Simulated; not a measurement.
Input (PBE0/def2-QZVPP): A basis named .json is the Basis Set Exchange file of that set.

Input:
```yaml
crystal:
  periodic: [false, false, false]
  atoms:
    - {symbol: C, position_ang: [-0.01075073, 0.64443952, -0.00020773]}
    - {symbol: C, position_ang: [1.14148505, -0.05703999, 0.00113003]}
    - {symbol: F, position_ang: [-1.11822560, -0.31777191, -0.00099264]}
    - {symbol: H, position_ang: [1.19675056, -1.15149369, 0.00151889]}
    - {symbol: H, position_ang: [2.08287389, 0.48704365, 0.00188105]}
basis:
  gaussian:
    orbitals: def2-QZVPP.json
hamiltonian:
  xc: {name: PBE0}
total_charge: -1
```

End of the output:

```
integrals: 0.08 GiB planned
653 factors; their error is unknown
mean field: 0.93 GiB planned
mean field evaluation 1: about -4811.5186 eV, gradient 6.0e1 eV
mean field evaluation 2: about -4801.7536 eV, gradient 9.7e1 eV
mean field evaluation 4: about -4818.3694 eV, gradient 6.4e0 eV
mean field evaluation 8: about -4818.4704 eV, gradient 3.5e-1 eV
mean field evaluation 16: about -4818.4705 eV, gradient 3.3e-5 eV
mean field -4818.47052984 eV, -177.0755258949 hartree, gradient 3.3e-5 eV, S^2 0.000000; 0 other end points of the search recorded, 0 dependent functions left out
reference -4818.47055357 eV, -177.0755267671 hartree; 12, 12 occupied and 219, 219 virtual orbitals, 653 factors
Total energy: -4818.47055357 eV, -177.0755267671 hartree
```
